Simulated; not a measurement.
# H3OPSi−: structure from calculated spectroscopic constants

These gas-phase data were calculated for one isomer of H3OPSi− at B3LYP-D3(BJ)/def2-SVPD (harmonic, unscaled wavenumbers; equilibrium rotational constants with average atomic masses):

| Quantity | Value |
| --- | --- |
| rotational constants | 21.83, 3.39, 3.05 GHz |
| all wavenumbers above 1500 cm⁻¹ | 2345, 2328, 1877 |

Candidates:

(1) the doublet with the links of `[O-][P][SiH3]`
(2) the doublet with the links of `[O-][SiH2][PH]`
(3) the doublet with the links of `[O-][SiH]P`

Task: Assign the data to one candidate and say why.

Result: Candidate (3). The band at 2345 cm⁻¹ lies where the P–H stretch is expected; (1) has no mode between 2250 and 2520 cm⁻¹. 2 modes lie between 2250 and 2520 cm⁻¹, one for each P–H bond, while (2) has 1.

The same quantities for all candidates:

```
     rotational constants (GHz)  wavenumbers above 1500 cm⁻¹  E above the lowest, B3LYP-D3(BJ)/def2-SVPD (kcal/mol)
(1)          19.69, 3.78, 3.287             2076, 2070, 2054                                                    7.9
(2)         19.54, 3.603, 3.214             2327, 2020, 1981                                                    0.0
(3)           21.83, 3.39, 3.05             2345, 2328, 1877                                                    2.7
```

Harmonic stretches to hydrogen usually lie a few per cent above observed fundamentals. Each candidate is one conformer. Open shells are spin-unrestricted. Programs: an electronic-structure code.

Time and hardware: 6 timed runs behind this (inputs of 6 atoms) took 22 to 53 s of wall time each (median 44 s), on 2 threads of Arm Neoverse V2. Launch command: `dft run input.yaml --threads 2 --pin off --max-ram 4350MiB --events-out events.jsonl --progress --plain --runs-dir runs`. The hosts were shared, and the program was a development build.
